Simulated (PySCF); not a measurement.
Consider hexafluoroethane, `FC(F)(F)C(F)(F)F` (C2F6). Non-hydrogen atoms are numbered in `[F:1][C:2]([F:3])([F:4])[C:5]([F:6])([F:7])[F:8]`.

Energies: M06-2X/def2-TZVP (PySCF, density fitting, integration grid level 3) on PBE0-D3(BJ)/def2-SVP structures. Zero-point and thermal terms (298.15 K, 1 bar) come from unscaled PBE0-D3(BJ)/def2-SVP harmonic frequencies, with soft modes damped to free rotors in the entropy.

(1) Rank these bonds by dissociation enthalpy, weakest first.
A. C2–C5
B. F1–C2

(2) For F1–C2, what are ΔE (electronic) and ΔG(298 K) of the homolysis?

Answers

(1) A (403 kJ/mol), B (526 kJ/mol).

(2) ΔE = 534 and ΔG = 475 kJ/mol, beside ΔH = 526 kJ/mol. The radicals are F• and `F[C](F)C(F)(F)F`.

---

Consider chlorofluoromethane, `FCCl` (CH2ClF). Non-hydrogen atoms are numbered in `[F:1][CH2:2][Cl:3]`.

Level of theory: M06-2X/def2-TZVP single points in PySCF, grid level 3; every species was optimised with PBE0-D3(BJ)/def2-SVP. Zero-point and thermal terms (298.15 K, 1 bar) come from unscaled PBE0-D3(BJ)/def2-SVP harmonic frequencies, with soft modes damped to free rotors in the entropy.

**Question.** Rank these bonds by dissociation enthalpy, weakest first.
A. F1–C2
B. C2–Cl3
C. C2–H

**Answer.** B (359 kJ/mol), C (409 kJ/mol), A (463 kJ/mol).

**Question.** For C2–Cl3, what are ΔE (electronic) and ΔG(298 K) of the homolysis?

**Answer.** ΔE = 370 and ΔG = 317 kJ/mol, beside ΔH = 359 kJ/mol. The radicals are `[CH2]F` and Cl•.

Note: spin-orbit coupling is left out of the energies, which matters for open shells on the heavier atoms.

---

Consider `CO[SiH2]OC` (C2H8O2Si). Numbering: `[CH3:1][O:2][SiH2:3][O:4][CH3:5]`

Energies: M06-2X/def2-TZVP (PySCF, density fitting, integration grid level 3) on PBE0-D3(BJ)/def2-SVP structures. Thermal corrections: GFN2-xTB frequencies, unscaled, ideal gas at 298.15 K and 1 bar, quasi-RRHO entropy. These were taken at the GFN2-xTB minima.

Rank these bonds by dissociation enthalpy, weakest first.
A. Si3–H
B. O2–Si3

A (387 kJ/mol), B (492 kJ/mol).

Not ranked, since the method can't order them against a listed neighbour: C1–H (396 kJ/mol).

For C1–H, what are ΔE (electronic) and ΔG(298 K) of the homolysis?

ΔE = 427 and ΔG = 360 kJ/mol, beside ΔH = 396 kJ/mol. The radicals are `[CH2]O[SiH2]OC` and H•.

Note: the order of Si3–H and C1–H is undecided: the gaps lie inside the method's error (some 10 kJ/mol, one structure a species).

Cost: 3 timed runs behind this (inputs of 5 to 13 atoms) took 78 s to 10 min of wall time each, on one thread of various AMD EPYC, Arm Neoverse and Intel Xeon processors. The hosts were shared with other jobs.
